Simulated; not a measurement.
# Rock-salt SnTe (cubic form, which distorts at low temperature in some samples and stays cubic in others): smallest direct gap on the k points sampled by level of theory

No measured gap is used here.

```json
[
 {"level (code)": "RPBE", "value (eV)": "0.18", "cell (Å³/atom)": "34.08"},
 {"level (code)": "rVV10", "value (eV)": "0.12", "cell (Å³/atom)": "33.79"},
 {"level (code)": "r²SCAN+rVV10", "value (eV)": "0.05", "cell (Å³/atom)": "31.71"},
 {"level (code)": "HSE06+SOC", "value (eV)": "0.10", "cell (Å³/atom)": "31.49"},
 {"level (code)": "r²SCAN0", "value (eV)": "0.72", "cell (Å³/atom)": "31.49"},
 {"level (code)": "Hartree–Fock", "value (eV)": "3.64", "cell (Å³/atom)": "31.49"},
 {"level (code)": "G0W0@HSE06", "value (eV)": "0.20", "cell (Å³/atom)": "31.49"}
]
```

Computed values are for a static lattice. Spin–orbit coupling is included only where a level's name says +SOC; with heavier elements it mostly lowers gaps and can invert bands. SnTe is known for inverted bands at L. The gaps here are sizes without a sign, the band order was not checked, and a smaller gap can lie between the sampled k points near L, so a larger value need not mean a more normal semiconductor. RPBE, rVV10, r²SCAN+rVV10, HSE06+SOC, r²SCAN0, Hartree–Fock, G0W0@HSE06: symmetry holds this phase in the static calculation, where it need not be a minimum. G0W0@HSE06: filled d or f shells below the valence bands can shift G0W0 gaps through exchange with them, which wasn't tested here. G0W0@HSE06: GW on a hybrid start was not checked against another program. Values are at the measured cell; RPBE at the level's own relaxed cell; rVV10 at the level's own relaxed cell; r²SCAN+rVV10 at the level's own equilibrium cell. Cutoffs and k meshes differ between the levels. The program's density-functional and Hartree–Fock values are scalar-relativistic unless marked +SOC, with PAW data made under PBE.

The program is a first-principles code.
